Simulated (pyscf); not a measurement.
PH₃ + GeH₂ [singlet] → HP=GeH₂ + H₂, a concerted two-bond exchange (singlet surface; H–P, H–P broken, Ge–P, H–H formed). Structures and frequencies: ωB97X-D3(BJ)/def2-SVP in PySCF. Energies in kJ/mol from the separated reactants.

Small-basis levels: PySCF, no dispersion term, spherical d functions. 

**Question.** In single points BP86/6-31G*+LANL2DZ puts the saddle at 112.5 kJ/mol and the reaction energy at -49.5 kJ/mol. Should these be trusted to within a few kcal/mol? Compare with ωB97M-D3(BJ)/def2-TZVP.

**Answer.** ωB97M-D3(BJ)/def2-TZVP gives ΔE‡ = 128.5 kJ/mol and ΔE = -24.6 kJ/mol. BP86/6-31G*+LANL2DZ lies 16.0 kJ/mol under it in the barrier and 24.9 kJ/mol under it in the reaction energy, so on this step it does not hold to within 12.6 kJ/mol. ωB97M-D3(BJ)/def2-TZVP has limits of its own. On the reactant side the descent ends in an adduct with a Ge–P contact, 112.0 kJ/mol under the separated species and 226.2 kJ/mol under the saddle at ωB97X-D3(BJ)/def2-TZVP. What is counted as formed (Ge–P) is already present as a longer contact in the reactant adduct; forming that adduct is a step of its own. At ωB97X-D3(BJ)/def2-TZVP the barrier from the zero used here is 114.2 kJ/mol. The same reactants have a lower exit, to H₂P–GeH: [singlet] + H₂ (barrier +41.8 kJ/mol at ωB97M-D3(BJ)/def2-TZVP, against +128.5 kJ/mol here). This is the saddle that the search found; another between the same sides may lie lower. In the def2 sets elements up to Kr have no core potential.
